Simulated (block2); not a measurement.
# C2H2O (oxirene): DMRG/STO-3G, part 2 of 2

block2 0.5.4. Earlier steps stand in the parts before.

## (3) The doublet cation: the energy at DMRG/STO-3G

The input, dmrg.py:

```python
import numpy as np
from pyscf import cc, dft, gto, mcscf, mp, scf
from pyblock2._pyscf.ao2mo import integrals as itg
from pyblock2.driver.core import DMRGDriver, SymmetryTypes

mol = gto.M(atom="""
C     -0.550820    -0.179980    -0.281690
C      0.460490     0.413850     0.178260
O      0.401180    -1.038480     0.459010
H     -1.479160    -0.375050    -0.779730
H      1.168330     1.179640     0.424140
""", basis="sto-3g", charge=1, spin=1, verbose=3)
print("nao                            = %d" % (mol.nao))
mf = scf.ROHF(mol)
mf.conv_tol = 1e-10
mf.max_cycle = 200
mf.kernel()
if not mf.converged:
    mf = mf.newton().run(mf.mo_coeff, mf.mo_occ)
print(f"SCF energy                     = {mf.e_tot:.10f}")
# single-reference ladder for comparison
ref = scf.UHF(mol).run(mf.make_rdm1(), conv_tol=1e-10)
pt = mp.MP2(ref, frozen=3).run()
mycc = cc.CCSD(ref, frozen=3)
mycc.max_cycle = 150
mycc.kernel()
print("MP2 total energy               = %.10f" % (pt.e_tot))
if mycc.converged:
    print(f"E(CCSD)                        = {mycc.e_tot:.10f}")
    print(f"E(CCSD(T))                     = {mycc.e_tot + mycc.ccsd_t():.10f}")
# a few density functionals on the same geometry and basis
ks = dft.UKS(mol, xc="hse06").set(conv_tol=1e-9, verbose=3).run(mf.make_rdm1())
if ks.converged:
    print("E(HSE06)                       = %.8f" % (ks.e_tot))
ks = dft.UKS(mol, xc="pbe0").set(conv_tol=1e-9, verbose=3).run(mf.make_rdm1())
if ks.converged:
    print("E(PBE0)                        = %.8f" % (ks.e_tot))
ks = dft.UKS(mol, xc="m062x").set(conv_tol=1e-9, verbose=3).run(mf.make_rdm1())
if ks.converged:
    print(f"E(M06-2X)                      = {ks.e_tot:.8f}")
# rotate to MP2 natural orbitals
occ_no, mo = mcscf.addons.make_natural_orbitals(mp.MP2(mf.to_uhf(), frozen=3).run())
mf.mo_coeff = mo
ncas, n_elec, spin, ecore, h1e, g2e, orb_sym = itg.get_rhf_integrals(mf, ncore=3, ncas=14, pg_symm=False, g2e_symm=1)
drv = DMRGDriver(scratch="./tmp", symm_type=SymmetryTypes.SU2, stack_mem=1500 << 20, n_threads=1)
# order the orbitals along the chain
idx = drv.orbital_reordering(h1e, g2e, method="fiedler")
print("orbital order:", idx.tolist())
h1e = h1e[np.ix_(idx, idx)]
g2e = g2e[np.ix_(idx, idx, idx, idx)]
orb_sym = np.array(orb_sym)[idx]
drv.initialize_system(n_sites=ncas, n_elec=n_elec, spin=spin, orb_sym=orb_sym)
mpo = drv.get_qc_mpo(h1e=h1e, g2e=g2e, ecore=ecore, iprint=1)
occs = np.array([1.9] * 7 + [1.0] * 1 + [0.1] * 6)[idx]
mps = drv.get_random_mps(tag="GS", bond_dim=25, nroots=1, occs=occs)
bond_dims = [25] * 2 + [50] * 2 + [100] * 3 + [200] * 4
noises = [0.001] * 2 + [0.0001] * 2 + [0.0001] * 3 + [1e-05] * 4 + [0]
thrds = [1e-09] * 11
e = drv.dmrg(mpo, mps, n_sweeps=17, tol=1e-06, bond_dims=bond_dims, noises=noises, thrds=thrds, iprint=2)
ms, dws, es = drv.get_dmrg_results()
print("max discarded weight           = %.3e" % (dws[-1]))
print(f"total energy                   = {e:.10f}")
dm1 = drv.get_1pdm(mps)
print("natural occupations            =", np.round(np.linalg.eigvalsh(dm1)[::-1], 5).tolist())
c_act = mf.mo_coeff[:, 3:17][:, idx]
dm_ao = c_act @ dm1 @ c_act.T + 2 * mf.mo_coeff[:, :3] @ mf.mo_coeff[:, :3].T
print("dipole / D                     =", np.round(scf.hf.dip_moment(mol, dm_ao, verbose=0), 4).tolist())
print(f"largest bipartite entropy      = {max(drv.get_bipartite_entanglement(mps)):.4f}")
```

On the command line:

```sh
$ python dmrg.py
```

Standard output:

```text
nao                            = 17
converged SCF energy = -149.423077129923
SCF energy                     = -149.4230771299
converged SCF energy = -149.424896320701  <S^2> = 0.76105034  2S+1 = 2.01102
E(UMP2) = -149.590176942923  E_corr = -0.165280622222319
E(SCS-UMP2) = -149.593222963618  E_corr = -0.168326642917249
E(UCCSD) = -149.6263548056319  E_corr = -0.2014584849308435
MP2 total energy               = -149.5901769429
E(CCSD)                        = -149.6263548056
UCCSD(T) correction = -0.00501271174610036
E(CCSD(T))                     = -149.6313675174
converged SCF energy = -150.085094960162  <S^2> = 0.75177039  2S+1 = 2.0017696
E(HSE06)                       = -150.08509496
converged SCF energy = -150.072782259256  <S^2> = 0.75174466  2S+1 = 2.0017439
E(PBE0)                        = -150.07278226
converged SCF energy = -150.218952263501  <S^2> = 0.75159863  2S+1 = 2.001598
E(M06-2X)                      = -150.21895226
E(UMP2) = -149.587097298996  E_corr = -0.16402016907338
E(SCS-UMP2) = -149.590179602364  E_corr = -0.167102472441878
orbital order: [13, 12, 3, 2, 11, 1, 8, 6, 9, 5, 10, 4, 0, 7]
integral symmetrize error =  0.0
integral cutoff error =  0.0
mpo terms =      22217

Build MPO | Nsites =    14 | Nterms =      22217 | Algorithm = FastBIP | Cutoff = 1.00e-20
 Site =     0 /    14 .. Mmpo =    14 DW = 0.00e+00 NNZ =       14 SPT = 0.0000 Tmvc = 0.001 T = 0.002
 Site =     1 /    14 .. Mmpo =    50 DW = 0.00e+00 NNZ =       56 SPT = 0.9200 Tmvc = 0.001 T = 0.003
 Site =     2 /    14 .. Mmpo =    72 DW = 0.00e+00 NNZ =      772 SPT = 0.7856 Tmvc = 0.001 T = 0.004
 Site =     3 /    14 .. Mmpo =   102 DW = 0.00e+00 NNZ =      879 SPT = 0.8803 Tmvc = 0.001 T = 0.004
 Site =     4 /    14 .. Mmpo =   140 DW = 0.00e+00 NNZ =     1298 SPT = 0.9091 Tmvc = 0.001 T = 0.004
 Site =     5 /    14 .. Mmpo =   186 DW = 0.00e+00 NNZ =     1732 SPT = 0.9335 Tmvc = 0.001 T = 0.005
 Site =     6 /    14 .. Mmpo =   240 DW = 0.00e+00 NNZ =     2145 SPT = 0.9519 Tmvc = 0.001 T = 0.005
 Site =     7 /    14 .. Mmpo =   186 DW = 0.00e+00 NNZ =     9813 SPT = 0.7802 Tmvc = 0.001 T = 0.009
 Site =     8 /    14 .. Mmpo =   140 DW = 0.00e+00 NNZ =     1732 SPT = 0.9335 Tmvc = 0.000 T = 0.002
 Site =     9 /    14 .. Mmpo =   102 DW = 0.00e+00 NNZ =     1299 SPT = 0.9090 Tmvc = 0.000 T = 0.002
 Site =    10 /    14 .. Mmpo =    72 DW = 0.00e+00 NNZ =      877 SPT = 0.8806 Tmvc = 0.000 T = 0.001
 Site =    11 /    14 .. Mmpo =    50 DW = 0.00e+00 NNZ =      507 SPT = 0.8592 Tmvc = 0.000 T = 0.001
 Site =    12 /    14 .. Mmpo =    14 DW = 0.00e+00 NNZ =      247 SPT = 0.6471 Tmvc = 0.000 T = 0.000
 Site =    13 /    14 .. Mmpo =     1 DW = 0.00e+00 NNZ =       14 SPT = 0.0000 Tmvc = 0.000 T = 0.000
Ttotal =      0.042 Tmvc-total = 0.011 MPO bond dimension =   240 MaxDW = 0.00e+00
NNZ =        21385 SIZE =       193236 SPT = 0.8893

Rank =     0 Ttotal =      0.043 MPO method = FastBipartite bond dimension =     240 NNZ =        21385 SIZE =       193236 SPT = 0.8893
Environment initialization | Nsites =    14 | Center =     0
 INIT-R <-- Site =   11 ..  Bmem =   200 B Rmem =   200 B T = 0.00
 INIT-R <-- Site =   10 ..  Bmem = 6.50 KB Rmem = 2.78 KB T = 0.00
 INIT-R <-- Site =    9 ..  Bmem = 34.9 KB Rmem = 6.61 KB T = 0.00
 INIT-R <-- Site =    8 ..  Bmem = 90.4 KB Rmem = 23.8 KB T = 0.00
 INIT-R <-- Site =    7 ..  Bmem =  318 KB Rmem = 47.6 KB T = 0.00
 INIT-R <-- Site =    6 ..  Bmem =  593 KB Rmem =  109 KB T = 0.00
 INIT-R <-- Site =    5 ..  Bmem = 1.27 MB Rmem =  196 KB T = 0.02
 INIT-R <-- Site =    4 ..  Bmem = 1.22 MB Rmem =  210 KB T = 0.01
 INIT-R <-- Site =    3 ..  Bmem = 1.30 MB Rmem =  180 KB T = 0.01
 INIT-R <-- Site =    2 ..  Bmem = 1.10 MB Rmem =  154 KB T = 0.00
 INIT-R <-- Site =    1 ..  Bmem = 1.04 MB Rmem = 89.4 KB T = 0.00
 INIT-R <-- Site =    0 ..  Bmem =  613 KB Rmem = 49.4 KB T = 0.00
Time init sweep =        0.051 | MaxBmem = 1.30 MB | MaxRmem =  180 KB
 | Tread = 0.000 | Twrite = 0.001 | Tfpread = 0.000 | Tfpwrite = 0.001 | data = 1.04 MB | cpsd = 840 KB | Tasync = 0.000

[... 5 lines left out ...]
 --> Site =    4-   5 .. Mmps =   25 Ndav =  11 E =   -149.4531391967 Error = 3.96e-06 FLOPS = 4.79e+09 Tdav = 0.01 T = 0.03
[... 4 lines left out ...]
 --> Site =    9-  10 .. Mmps =   25 Ndav =  12 E =   -149.5547966077 Error = 3.31e-05 FLOPS = 2.17e+09 Tdav = 0.00 T = 0.01
[... 13 lines left out ...]
 <-- Site =   11-  12 .. Mmps =   10 Ndav =   1 E =   -149.5718159843 Error = 0.00e+00 FLOPS = 8.13e+08 Tdav = 0.00 T = 0.00
[... 4 lines left out ...]
 <-- Site =    6-   7 .. Mmps =   25 Ndav =   8 E =   -149.5953109182 Error = 4.84e-04 FLOPS = 3.39e+09 Tdav = 0.01 T = 0.07
[... 4 lines left out ...]
 <-- Site =    1-   2 .. Mmps =   25 Ndav =   4 E =   -149.6036606101 Error = 9.73e-07 FLOPS = 1.23e+09 Tdav = 0.00 T = 0.01
[... 13 lines left out ...]
 --> Site =    3-   4 .. Mmps =   50 Ndav =   7 E =   -149.6092127024 Error = 8.28e-06 FLOPS = 3.89e+09 Tdav = 0.01 T = 0.03
[... 4 lines left out ...]
 --> Site =    8-   9 .. Mmps =   50 Ndav =   9 E =   -149.6195434639 Error = 1.08e-04 FLOPS = 4.78e+09 Tdav = 0.02 T = 0.04
[... 13 lines left out ...]
 <-- Site =   12-  13 .. Mmps =    3 Ndav =   1 E =   -149.6225272935 Error = 0.00e+00 FLOPS = 7.32e+08 Tdav = 0.00 T = 0.00
[... 4 lines left out ...]
 <-- Site =    7-   8 .. Mmps =   50 Ndav =  11 E =   -149.6237654580 Error = 8.05e-05 FLOPS = 6.09e+09 Tdav = 0.05 T = 0.21
[... 4 lines left out ...]
 <-- Site =    2-   3 .. Mmps =   50 Ndav =   5 E =   -149.6269488850 Error = 5.12e-06 FLOPS = 4.24e+09 Tdav = 0.00 T = 0.02
[... 13 lines left out ...]
 --> Site =    2-   3 .. Mmps =   56 Ndav =   5 E =   -149.6269488850 Error = 0.00e+00 FLOPS = 4.17e+09 Tdav = 0.00 T = 0.01
[... 4 lines left out ...]
 --> Site =    7-   8 .. Mmps =  100 Ndav =   9 E =   -149.6301955518 Error = 1.02e-05 FLOPS = 7.38e+09 Tdav = 0.10 T = 0.32
[... 4 lines left out ...]
 --> Site =   12-  13 .. Mmps =   19 Ndav =   1 E =   -149.6315363587 Error = 2.13e-21 FLOPS = 1.18e+09 Tdav = 0.00 T = 0.01
[... 13 lines left out ...]
 <-- Site =    8-   9 .. Mmps =  100 Ndav =   8 E =   -149.6316883155 Error = 4.49e-05 FLOPS = 1.06e+10 Tdav = 0.12 T = 0.19
[... 4 lines left out ...]
 <-- Site =    3-   4 .. Mmps =  100 Ndav =   6 E =   -149.6321235302 Error = 1.46e-05 FLOPS = 8.41e+09 Tdav = 0.04 T = 0.08
[... 13 lines left out ...]
 --> Site =    1-   2 .. Mmps =   15 Ndav =   1 E =   -149.6320688553 Error = 0.00e+00 FLOPS = 3.20e+09 Tdav = 0.00 T = 0.02
[... 4 lines left out ...]
 --> Site =    6-   7 .. Mmps =  100 Ndav =   7 E =   -149.6323462371 Error = 9.00e-05 FLOPS = 1.12e+10 Tdav = 0.18 T = 0.42
[... 4 lines left out ...]
 --> Site =   11-  12 .. Mmps =   74 Ndav =   1 E =   -149.6321538912 Error = 3.13e-20 FLOPS = 2.16e+09 Tdav = 0.00 T = 0.02
[... 13 lines left out ...]
 <-- Site =    9-  10 .. Mmps =  121 Ndav =   4 E =   -149.6321555799 Error = 0.00e+00 FLOPS = 6.22e+09 Tdav = 0.01 T = 0.06
[... 4 lines left out ...]
 <-- Site =    4-   5 .. Mmps =  200 Ndav =   7 E =   -149.6330978362 Error = 3.01e-06 FLOPS = 1.33e+10 Tdav = 0.23 T = 0.42
[... 13 lines left out ...]
 --> Site =    0-   1 .. Mmps =    4 Ndav =   1 E =   -149.6331644671 Error = 0.00e+00 FLOPS = 2.83e+09 Tdav = 0.00 T = 0.00
[... 4 lines left out ...]
 --> Site =    5-   6 .. Mmps =  200 Ndav =   5 E =   -149.6331962831 Error = 1.91e-06 FLOPS = 1.59e+10 Tdav = 0.49 T = 0.85
[... 4 lines left out ...]
 --> Site =   10-  11 .. Mmps =  200 Ndav =   1 E =   -149.6332700658 Error = 2.65e-11 FLOPS = 4.09e+09 Tdav = 0.00 T = 0.07
[... 13 lines left out ...]
 <-- Site =   10-  11 .. Mmps =   35 Ndav =   1 E =   -149.6332700658 Error = 0.00e+00 FLOPS = 4.07e+09 Tdav = 0.00 T = 0.06
[... 4 lines left out ...]
 <-- Site =    5-   6 .. Mmps =  200 Ndav =   5 E =   -149.6332888929 Error = 2.10e-06 FLOPS = 1.61e+10 Tdav = 0.48 T = 0.80
 <-- Site =    4-   5 .. Mmps =  200 Ndav =   6 E =   -149.6333121912 Error = 7.74e-06 FLOPS = 1.53e+10 Tdav = 0.42 T = 0.66
 <-- Site =    3-   4 .. Mmps =  200 Ndav =   4 E =   -149.6332825782 Error = 1.39e-07 FLOPS = 1.11e+10 Tdav = 0.05 T = 0.17
 <-- Site =    2-   3 .. Mmps =  200 Ndav =   2 E =   -149.6332821784 Error = 1.36e-09 FLOPS = 5.43e+09 Tdav = 0.01 T = 0.08
 <-- Site =    1-   2 .. Mmps =  143 Ndav =   1 E =   -149.6332821784 Error = 5.39e-20 FLOPS = 3.57e+09 Tdav = 0.00 T = 0.05
 <-- Site =    0-   1 .. Mmps =   28 Ndav =   1 E =   -149.6332821784 Error = 6.00e-21 FLOPS = 2.47e+09 Tdav = 0.00 T = 0.01
[... 8 lines left out ...]
Sweep =   10 | Direction =  forward | Bond dimension =  200 | Noise =  1.00e-05 | Dav threshold =  1.00e-09
 --> Site =    0-   1 .. Mmps =    4 Ndav =   1 E =   -149.6332821784 Error = 0.00e+00 FLOPS = 2.98e+09 Tdav = 0.00 T = 0.00
 --> Site =    1-   2 .. Mmps =   15 Ndav =   1 E =   -149.6332821784 Error = 0.00e+00 FLOPS = 4.17e+09 Tdav = 0.00 T = 0.03
 --> Site =    2-   3 .. Mmps =   56 Ndav =   1 E =   -149.6332821784 Error = 0.00e+00 FLOPS = 5.63e+09 Tdav = 0.00 T = 0.05
 --> Site =    3-   4 .. Mmps =  200 Ndav =   3 E =   -149.6332825782 Error = 1.61e-08 FLOPS = 1.08e+10 Tdav = 0.04 T = 0.15
 --> Site =    4-   5 .. Mmps =  200 Ndav =   6 E =   -149.6333121920 Error = 7.17e-06 FLOPS = 1.53e+10 Tdav = 0.42 T = 0.66
 --> Site =    5-   6 .. Mmps =  200 Ndav =   5 E =   -149.6332915398 Error = 2.14e-06 FLOPS = 1.60e+10 Tdav = 0.47 T = 0.85
 --> Site =    6-   7 .. Mmps =  200 Ndav =   6 E =   -149.6333580854 Error = 2.28e-05 FLOPS = 1.57e+10 Tdav = 0.77 T = 1.47
 --> Site =    7-   8 .. Mmps =  200 Ndav =   6 E =   -149.6333192010 Error = 1.09e-05 FLOPS = 1.61e+10 Tdav = 0.58 T = 1.21
 --> Site =    8-   9 .. Mmps =  200 Ndav =   5 E =   -149.6332913082 Error = 2.08e-06 FLOPS = 1.28e+10 Tdav = 0.20 T = 0.39
 --> Site =    9-  10 .. Mmps =  200 Ndav =   4 E =   -149.6332838718 Error = 1.36e-08 FLOPS = 6.85e+09 Tdav = 0.05 T = 0.16
 --> Site =   10-  11 .. Mmps =  200 Ndav =   1 E =   -149.6332838661 Error = 2.66e-11 FLOPS = 4.20e+09 Tdav = 0.00 T = 0.08
 --> Site =   11-  12 .. Mmps =   79 Ndav =   1 E =   -149.6332838661 Error = 1.23e-20 FLOPS = 2.26e+09 Tdav = 0.00 T = 0.05
 --> Site =   12-  13 .. Mmps =   16 Ndav =   1 E =   -149.6332838661 Error = 2.55e-21 FLOPS = 9.54e+08 Tdav = 0.00 T = 0.01
Time elapsed =     24.398 | E =    -149.6333580854 | DE = -8.07e-06 | DW = 2.28440e-05
Time sweep =        5.117 | 36.0 GFLOP/SWP
 | Dmem = 8.99 MB (8%) | Imem = 151 KB (97%) | Hmem = 205 MB | Wmem = 382 KB | Pmem = 3.61 MB
 | Tread = 0.083 | Twrite = 0.038 | Tfpread = 0.082 | Tfpwrite = 0.037 | Tmporead = 0.000
 | data = 40.8 MB | cpsd = 31.4 MB | Tasync = 0.000
 | Trot = 0.227 | Tctr = 0.001 | Tint = 0.001 | Tmid = 0.000 | Tdctr = 0.045 | Tdiag = 0.019 | Tinfo = 0.010
 | Teff = 1.936 | Tprt = 0.249 | Teig = 2.535 | Tblk = 4.834 | Tmve = 0.282 | Tdm = 0.016 | Tsplt = 0.026 | Tsvd = 0.000 | Torth = 0.000

Sweep =   11 | Direction = backward | Bond dimension =  200 | Noise =  0.00e+00 | Dav threshold =  1.00e-07
 <-- Site =   12-  13 .. Mmps =    3 Ndav =   1 E =   -149.6332838661 Error = 0.00e+00 FLOPS = 1.29e+09 Tdav = 0.00 T = 0.00
 <-- Site =   11-  12 .. Mmps =   10 Ndav =   1 E =   -149.6332838661 Error = 0.00e+00 FLOPS = 2.37e+09 Tdav = 0.00 T = 0.03
 <-- Site =   10-  11 .. Mmps =   35 Ndav =   1 E =   -149.6332838661 Error = 0.00e+00 FLOPS = 4.30e+09 Tdav = 0.00 T = 0.04
 <-- Site =    9-  10 .. Mmps =  120 Ndav =   1 E =   -149.6332838661 Error = 3.59e-21 FLOPS = 6.60e+09 Tdav = 0.01 T = 0.07
 <-- Site =    8-   9 .. Mmps =  200 Ndav =   3 E =   -149.6332912629 Error = 1.55e-06 FLOPS = 1.24e+10 Tdav = 0.12 T = 0.24
 <-- Site =    7-   8 .. Mmps =  200 Ndav =   4 E =   -149.6333191206 Error = 1.01e-05 FLOPS = 1.59e+10 Tdav = 0.39 T = 0.92
 <-- Site =    6-   7 .. Mmps =  200 Ndav =   4 E =   -149.6333608136 Error = 2.18e-05 FLOPS = 1.57e+10 Tdav = 0.51 T = 1.09
 <-- Site =    5-   6 .. Mmps =  200 Ndav =   3 E =   -149.6332946904 Error = 1.86e-06 FLOPS = 1.54e+10 Tdav = 0.29 T = 0.57
 <-- Site =    4-   5 .. Mmps =  200 Ndav =   4 E =   -149.6333166773 Error = 7.06e-06 FLOPS = 1.53e+10 Tdav = 0.28 T = 0.48
 <-- Site =    3-   4 .. Mmps =  200 Ndav =   2 E =   -149.6332881832 Error = 1.56e-08 FLOPS = 1.04e+10 Tdav = 0.03 T = 0.14
 <-- Site =    2-   3 .. Mmps =   83 Ndav =   1 E =   -149.6332880945 Error = 1.77e-19 FLOPS = 4.86e+09 Tdav = 0.01 T = 0.07
 <-- Site =    1-   2 .. Mmps =   31 Ndav =   1 E =   -149.6332880945 Error = 4.28e-20 FLOPS = 2.20e+09 Tdav = 0.00 T = 0.02
 <-- Site =    0-   1 .. Mmps =   11 Ndav =   1 E =   -149.6332880945 Error = 1.89e-21 FLOPS = 3.11e+08 Tdav = 0.00 T = 0.00
Time elapsed =     28.067 | E =    -149.6333608136 | DE = -2.73e-06 | DW = 2.17694e-05
Time sweep =        3.669 | 23.2 GFLOP/SWP
 | Dmem = 8.99 MB (8%) | Imem = 154 KB (97%) | Hmem = 205 MB | Wmem = 382 KB | Pmem = 0 B
 | Tread = 0.040 | Twrite = 0.033 | Tfpread = 0.040 | Tfpwrite = 0.032 | Tmporead = 0.000
 | data = 35.9 MB | cpsd = 26.7 MB | Tasync = 0.000
 | Trot = 0.192 | Tctr = 0.000 | Tint = 0.001 | Tmid = 0.000 | Tdctr = 0.001 | Tdiag = 0.018 | Tinfo = 0.006
 | Teff = 1.689 | Tprt = 0.000 | Teig = 1.648 | Tblk = 3.432 | Tmve = 0.236 | Tdm = 0.001 | Tsplt = 0.022 | Tsvd = 0.000 | Torth = 0.000

Sweep =   12 | Direction =  forward | Bond dimension =  200 | Noise =  0.00e+00 | Dav threshold =  1.00e-07
 --> Site =    0-   1 .. Mmps =    4 Ndav =   1 E =   -149.6332880945 Error = 0.00e+00 FLOPS = 4.45e+08 Tdav = 0.00 T = 0.00
 --> Site =    1-   2 .. Mmps =   15 Ndav =   1 E =   -149.6332880945 Error = 0.00e+00 FLOPS = 3.34e+09 Tdav = 0.00 T = 0.01
 --> Site =    2-   3 .. Mmps =   56 Ndav =   1 E =   -149.6332880945 Error = 0.00e+00 FLOPS = 6.14e+09 Tdav = 0.00 T = 0.04
 --> Site =    3-   4 .. Mmps =  200 Ndav =   2 E =   -149.6332881949 Error = 1.53e-08 FLOPS = 1.03e+10 Tdav = 0.03 T = 0.10
 --> Site =    4-   5 .. Mmps =  200 Ndav =   4 E =   -149.6333166764 Error = 7.06e-06 FLOPS = 1.55e+10 Tdav = 0.28 T = 0.46
 --> Site =    5-   6 .. Mmps =  200 Ndav =   3 E =   -149.6332950827 Error = 1.86e-06 FLOPS = 1.59e+10 Tdav = 0.29 T = 0.54
 --> Site =    6-   7 .. Mmps =  200 Ndav =   4 E =   -149.6333611916 Error = 2.15e-05 FLOPS = 1.59e+10 Tdav = 0.51 T = 1.32
 --> Site =    7-   8 .. Mmps =  200 Ndav =   4 E =   -149.6333217917 Error = 1.01e-05 FLOPS = 1.60e+10 Tdav = 0.39 T = 0.96
 --> Site =    8-   9 .. Mmps =  200 Ndav =   3 E =   -149.6332951752 Error = 1.55e-06 FLOPS = 1.26e+10 Tdav = 0.12 T = 0.28
 --> Site =    9-  10 .. Mmps =  171 Ndav =   2 E =   -149.6332887642 Error = 1.72e-19 FLOPS = 6.50e+09 Tdav = 0.03 T = 0.13
 --> Site =   10-  11 .. Mmps =   55 Ndav =   1 E =   -149.6332887642 Error = 9.06e-20 FLOPS = 3.84e+09 Tdav = 0.00 T = 0.06
 --> Site =   11-  12 .. Mmps =   23 Ndav =   1 E =   -149.6332887642 Error = 6.53e-21 FLOPS = 1.28e+09 Tdav = 0.00 T = 0.01
 --> Site =   12-  13 .. Mmps =    7 Ndav =   1 E =   -149.6332887642 Error = 1.98e-23 FLOPS = 1.46e+08 Tdav = 0.00 T = 0.00
Time elapsed =     31.993 | E =    -149.6333611916 | DE = -3.78e-07 | DW = 2.15154e-05
Time sweep =        3.925 | 23.4 GFLOP/SWP
 | Dmem = 8.99 MB (8%) | Imem = 154 KB (97%) | Hmem = 206 MB | Wmem = 384 KB | Pmem = 0 B
 | Tread = 0.078 | Twrite = 0.034 | Tfpread = 0.077 | Tfpwrite = 0.033 | Tmporead = 0.000
 | data = 37.0 MB | cpsd = 27.7 MB | Tasync = 0.000
 | Trot = 0.203 | Tctr = 0.001 | Tint = 0.001 | Tmid = 0.000 | Tdctr = 0.042 | Tdiag = 0.020 | Tinfo = 0.010
 | Teff = 1.936 | Tprt = 0.000 | Teig = 1.644 | Tblk = 3.672 | Tmve = 0.252 | Tdm = 0.001 | Tsplt = 0.022 | Tsvd = 0.000 | Torth = 0.000

max discarded weight           = 2.152e-05
total energy                   = -149.6333611916
natural occupations            = [1.99708, 1.98255, 1.97808, 1.97783, 1.94871, 1.93871, 1.92089, 1.01132, 0.07055, 0.06069, 0.05608, 0.02654, 0.01917, 0.0118]
dipole / D                     = [0.0628, -0.1627, 0.0718]
largest bipartite entropy      = 0.5665
```

It took 37 s on 1 thread of AMD EPYC 9R45 (Zen 5), shared host; peak memory 0.52 GiB.

## (4) Summary of results

The summary covers parts 1 to 2.

At DMRG/STO-3G, 3 core orbitals frozen:

| quantity | value |
| --- | --- |
| run 1, DMRG/STO-3G: total energy | -149.83804 Eh |
| run 1, DMRG/STO-3G: dipole moment (of the density that the program reports) | 1.39 D |
| run 1, DMRG/STO-3G: T1 diagnostic of the CCSD step | 0.007 |
| doublet cation: total energy | -149.63336 Eh |
| vertical ionisation energy (to the doublet cation) | 5.570 eV |

**Reading.** The vertical ionisation energy comes to 5.57 eV (537 kJ/mol). In a minimal basis such a difference can be off by several eV, whatever the method.
